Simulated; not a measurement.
A made-up structure of C3H5N, singlet:

C1  (0.698, -0.485, -0.243)
C2  (0.225, 0.599, -0.500)
N3  (-0.220, 1.784, -0.834)
C4  (0.123, -1.419, 0.702)
H5  (-0.869, 1.889, -1.614)
H6  (0.082, 2.611, -0.319)
H7  (0.864, -1.635, 1.474)
H8  (-0.089, -2.355, 0.182)
H9  (-0.793, -1.045, 1.169)
(Å)

It is relaxed with PBE-D4/def2-SVP and then PBE0-D4/def2-TZVP. Atoms count as bonded within 1.22 times the sum of their covalent radii (H–H: 0.88 Å). The end point is not checked to be a true minimum.

Question: Does its bonding change? (Judge from chemistry; the calculation decides.)

Answer: Computed: No: no bond forms or breaks.

Where it ends: The first stage lowers the energy by 0.80 eV in 8 steps. It ends as C₃H₅N (CC#CN):
C1  (-0.020, -0.269, 0.165)
C2  (-0.131, 0.810, -0.356)
N3  (-0.315, 2.032, -0.901)
C4  (0.115, -1.571, 0.792)
H5  (-0.505, 2.022, -1.893)
H6  (0.402, 2.704, -0.671)
H7  (1.060, -1.645, 1.337)
H8  (0.109, -2.368, 0.043)
H9  (-0.695, -1.771, 1.500)
(Å)

For scale, one of the runs: PBE0-D4/def2-TZVP relaxation, 154 basis functions, launched by `dft run in.yaml --threads 2 --pin off --events-out ev --progress --plain --max-ram 4352MiB`. The run took about 19 s on 2 CPU threads of an Arm Neoverse V1 (shared host).
